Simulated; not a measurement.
in.yaml

```yaml
crystal:
  periodic: [false, false, false]
  atoms:
    - {symbol: N, position_ang: [0.000000, -0.759800, 0.665432]}
    - {symbol: B, position_ang: [0.000000, 0.473968, 1.177819]}
    - {symbol: Si, position_ang: [0.000000, 0.151704, -0.859531]}
    - {symbol: H, position_ang: [0.000000, 1.247631, 2.069996]}
basis:
  gaussian: {orbitals: cc-pVDZ}
magnetization: {spin_polarized: false, initial_magnetization: 1}
correlation: {active_space: {ras: {orbitals: [6, 1, 37], electrons: 13, max_holes: 2, max_particles: 2}, fixed_orbitals: true}}
```

```sh
$ dft run in.yaml --threads 1 --pin off --events-out ev --progress --plain --max-ram 2393MiB
```

Q: Roughly how long does this take on 1 thread of Arm Neoverse V2, shared host, and how much host memory?

A: 3.8 s wall and 0.24 GiB.

```
496 factors; integrals over basis functions are off by at most 7.4e-4 eV
mean field evaluation 1: about -10026.1158 eV, gradient 3.7e1 eV
mean field evaluation 2: about -10026.2441 eV, gradient 3.7e1 eV
mean field evaluation 4: about -10029.9579 eV, gradient 3.8e0 eV
mean field evaluation 8: about -10030.0371 eV, gradient 3.7e-1 eV
mean field evaluation 16: about -10026.6432 eV, gradient 7.9e-1 eV
mean field -10030.03961815 eV, -368.5971573621 hartree, gradient 9.7e-6 eV, S^2 0.750000; 2 other end points of the search recorded, 0 dependent functions left out
reference -10030.03961815 eV, -368.5971573621 hartree; 14, 13 occupied and 37, 38 virtual orbitals, 496 factors
state -10038.31494416 eV, -368.9012699836 hartree
Total energy: -10038.31494416 eV, -368.9012699836 hartree
```

Natural occupations: 1.9835 1.9722 1.9668 1.9619 1.9490 1.9486 0.9956 0.0389 0.0307 0.0214 0.0185 0.0173 0.0119 0.0088 0.0078 0.0076 0.0062 0.0061 0.0060 0.0051 0.0043 0.0040 0.0039 0.0035.
